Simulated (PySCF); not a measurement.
Some computed properties have been withheld. Give your best values.

Compound: ethyl vinyl sulfide, C4H8S.
SMILES with atom numbers: `[CH2:1]=[CH:2][S:3][CH2:4][CH3:5]` (hydrogens: H6, H7 on C1; H8 on C2; H9, H10 on C4; H11, H12, H13 on C5)

Cartesian coordinates in Å at the PBE0-D3(BJ)/def2-SVP level; atoms count from 1:
```xyz
13
C4H8S angstrom
C      2.9557    0.3872   -0.3234
C      1.7091   -0.0907   -0.2526
S      0.2614    0.8541   -0.5258
C     -1.0207   -0.4122   -0.2785
C     -2.3914    0.2067   -0.4732
H      3.1659    1.4327   -0.5653
H      3.8074   -0.2705   -0.1375
H      1.5325   -1.1446   -0.0077
H     -0.9190   -0.8249    0.7376
H     -0.8550   -1.2294   -0.9981
H     -2.5655    1.0235    0.2437
H     -3.1765   -0.5496   -0.3242
H     -2.5027    0.6173   -1.4883
```

| property | level | value |
| --- | --- | --- |
| point group | PBE0-D3(BJ)/def2-SVP | Cs |
| rotational constants A, B, C | PBE0-D3(BJ)/def2-SVP | 16.598, 1.848, 1.698 GHz |
| dipole moment | B3LYP/def2-SVPD | ? |
| HOMO energy | B3LYP/def2-SVPD | ? |
| LUMO energy | B3LYP/def2-SVPD | -0.17 eV |
| lowest singlet excitation | TDDFT B3LYP/def2-SVPD | 4.98 eV (249 nm, f = 0.001) |
| strongest line among the 10 lowest singlet transitions | TDDFT B3LYP/def2-SVPD | S2 at 5.33 eV (232 nm, f = 0.246) |
| lowest triplet excitation (Tamm–Dancoff) | TDA B3LYP/def2-SVPD | 3.66 eV |
| static isotropic polarisability | B3LYP/def2-SVPD | ? |
| vertical ionisation energy | ΔSCF B3LYP/def2-SVPD | 8.10 eV |
| electronic spatial extent ⟨r²⟩ about the centre of nuclear charge | B3LYP/def2-SVPD | 739 bohr² |
| 13C chemical shifts (computed TMS as zero) by class | GIAO KT2/pcSseg-2 | ? |
| 1H chemical shifts (computed TMS as zero) by class | GIAO KT2/pcSseg-2 | 6.44 (H8), 5.08 (H6), 4.98 (H7), 2.99 (H9/H10), 1.25 (H11/H12/H13) ppm |
| isotropic shieldings of nuclei other than C and H, by class | GIAO KT2/pcSseg-2 | 437 (S3) ppm |

Gas-phase values; electronic properties from PySCF, density fitting. The structure is a single PBE0-D3(BJ)/def2-SVP conformer in the gas phase; no vibrational or solvent corrections. NMR classes are plain means over equivalent atoms (diastereotopic ones count apart unless rotation or inversion swaps them), as if these changed places fast; in this geometry the members of some classes differ.

(1) What is the HOMO energy?

(2) Give the static isotropic polarisability.

(3) Give the 13C chemical shifts (computed TMS as zero) by class.

(4) Give the dipole moment.

Answers

(1) -5.88 eV.

(2) 75.7 au.

(3) 140.5 (C2), 106.2 (C1), 36.5 (C4), 14.3 (C5) ppm.

(4) 1.74 D.

The rotational constants make it an asymmetric top with κ = (2B − A − C)/(A − C) = -0.98, nearer the prolate limit (−1). The vertical singlet–triplet gap S1 − T1 is 1.32 eV (TDDFT singlet less Tamm–Dancoff triplet; S1: HOMO→LUMO+1, weight 0.90; T1: HOMO→LUMO, weight 0.92). In wavenumbers S1 is 40100 cm⁻¹ (1 eV = 8065.54 cm⁻¹). The polarisability is 11.22 Å³ as a volume (1 au = 0.148185 Å³), or 1.58 au for each of the 48 electrons. No computed singlet falls in the visible range (750 to 380 nm, 1.65 to 3.26 eV); S1 lies 1.72 eV above its blue end. With B = h/(8π²I), that is 505.379 GHz u Å² over I, the principal moments of inertia are 30.4, 273.5 and 297.6 u Å² (most abundant isotopes).

Wall times with 13 atoms in the input: PBE0-D3(BJ)/def2-SVP geometry optimisation, 36 s; TDDFT B3LYP/def2-SVPD, 45 s; KT2/pcSseg-2 NMR shielding, 85 s. They ran on one thread (processor not recorded). This isn't a like-for-like benchmark.
